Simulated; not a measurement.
Reaction (formal hydrolysis of a C–C bond): `CC(=N)S` + H₂O → `N=C(O)S` + CH₄

Calculated with an electronic-structure code (gas phase, PBE0-D4/def2-TZVP geometries, no zero-point term in ΔE). CCSD(T)/CBS is the MP2 limit (def2-TZVPP, def2-QZVPP) plus CCSD(T) − MP2 in def2-TZVPP, frozen cores. This one scheme is used for every species. DFT in def2-TZVPP. Each species was taken in one conformer, which may not be the lowest.

`CC(=N)S`:

```xyz
9

C    -0.769    0.429   -0.552
C     0.518   -0.003    0.072
N     1.620    0.488   -0.299
S     0.411   -1.235    1.354
H    -1.439    0.850    0.201
H    -1.277   -0.422   -1.013
H    -0.558    1.180   -1.312
H     2.416    0.106    0.208
H    -0.921   -1.393    1.342
```

H₂O:

```xyz
3

O    -0.244    0.302   -0.018
H     0.695    0.322    0.178
H    -0.450   -0.624   -0.159
```

`N=C(O)S`:

Cartesian coordinates in Å:
```
N 0.404 0.733 -0.811
C -0.110 0.141 0.174
O -0.721 0.826 1.151
S -0.205 -1.579 0.580
H 0.836 0.112 -1.483
H -0.654 1.759 0.903
H 0.450 -1.993 -0.514
```

CH₄:

Z-matrix (Å, degrees):
```
C
H 1 1.090
H 1 1.090 2 109.5
H 1 1.090 2 109.5 3 -120.0
H 1 1.090 2 109.5 3 120.0
```

```csv
species,RPA@PBE/def2-TZVPP energy (Eh)
`CC(=N)S`,-531.81102
H₂O,-76.45633
`N=C(O)S`,-567.70637
CH₄,-40.56347
```

Problem. Work out ΔE.

Solution. ΔE = (-567.70637) + (-40.56347) − (-531.81102) − (-76.45633) = -0.00249 Eh = -1.6 kcal/mol. CCSD(T)/CBS gives +0.1 kcal/mol.

Largest T1 diagnostic among the species: 0.014.

The D4 term adds +0.9 kcal/mol with B3LYP and +0.5 kcal/mol with PBE0; it sums over pairs of atoms, weighted by their polarisabilities, and B3LYP, whose exchange is more repulsive, gets the larger term. Leaving LDA and LC-ωPBE aside and taking each functional with its dispersion term where it has one, the values, not all of them listed here, spread over 2.0 kcal/mol, from r2SCAN-D4 to PBE-QIDH. LDA lies −0.8 kcal/mol from PBE without D4.

B3LYP here is the variant with VWN-RPA as its local correlation; programs differ in this.

Wall times of runs on species here (3 to 9 atoms): PBE0-D4/def2-TZVPP single point (4 runs), 0.2 to 2.5 s each; r2SCAN-D4/def2-TZVPP single point (4 runs), 0.45 to 4.5 s each; CCSD(T)/def2-QZVPP single point (2 runs), 1.4 to 4.8 s each; PBE0-D4/def2-TZVP relaxation (4 runs), 0.8 to 21 s each; CCSD(T)/def2-TZVPP single point (4 runs), 0.3 to 43 s each; PBE0-D4/def2-TZVP vibrational analysis (4 runs), 0.8 to 88 s each. They ran on 2 threads of AMD EPYC 7R43 or AMD EPYC 9R45 (where recorded). Some hosts were shared with other jobs. The program was a development build.
